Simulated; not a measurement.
A run for the program: R-PBE/def2-TZVPPD on H2O (SMILES O) with ghost functions, monomers drawn apart or pushed together. Files ending in .json are basis or fitting sets from the Basis Set Exchange.

Input:
```yaml
crystal:
  periodic: [false, false, false]
  atoms:
    - {symbol: O, position_ang: [-2.02856376, 0.07681582, 4.72479872]}
    - {symbol: H, position_ang: [-1.72157475, 0.12147679, 5.63550270]}
    - {symbol: H, position_ang: [-1.23507671, 0.19817399, 4.17622231]}
basis:
  gaussian:
    orbitals: def2-TZVPPD.json
    ghost_atoms:
      - {symbol: C, position_ang: [-0.89416439, 1.69410587, -0.20739339]}
      - {symbol: Se, position_ang: [0.59857725, 0.44933573, 0.06816918]}
      - {symbol: C, position_ang: [-0.43148371, -1.20351071, -0.17863480]}
      - {symbol: H, position_ang: [-1.66101380, 1.51309350, 0.54170218]}
      - {symbol: H, position_ang: [-0.49389250, 2.69885104, -0.09093413]}
      - {symbol: H, position_ang: [-1.29244608, 1.57289240, -1.21206378]}
      - {symbol: H, position_ang: [-1.21790498, -1.25642454, 0.57019856]}
      - {symbol: H, position_ang: [0.26169880, -2.03116262, -0.04553532]}
      - {symbol: H, position_ang: [-0.84589694, -1.23098117, -1.18372368]}
hamiltonian:
  xc: {name: PBE}
scf: {lower_state_search: off}
```

Output:

```
WARN dft: RAYON_NUM_THREADS=1 ignored (pool sized by the plan → 1); use --threads N
Functional definition: PBE
these checks for a lower state are left out or cut short: stability, starts, cluster_reference, orbital_swaps, neighbouring_geometries, increment
integrals: 0.25 GiB planned
1341 factors; their error is unknown
mean field: 1.68 GiB planned
mean field evaluation 1: about -2072.8721 eV, gradient 6.0e1 eV
mean field evaluation 2: about -2042.6371 eV, gradient 1.3e2 eV
mean field evaluation 4: about -2078.5059 eV, gradient 1.1e0 eV
mean field evaluation 8: about -2078.5028 eV, gradient 2.3e-1 eV
mean field -2078.50286665 eV, -76.3835714894 hartree, gradient 2.7e-6 eV, S^2 0.000000; 0 other end points of the search recorded, 0 dependent functions left out
reference -2078.50290584 eV, -76.3835729297 hartree; 5, 5 occupied and 302, 302 virtual orbitals, 1341 factors
Total energy: -2078.50290584 eV, -76.3835729297 hartree
Checks for a lower state left out: stability, starts, cluster_reference, orbital_swaps, neighbouring_geometries, increment
```

The run converged.

Cost: around 2.0 core-seconds (rough).
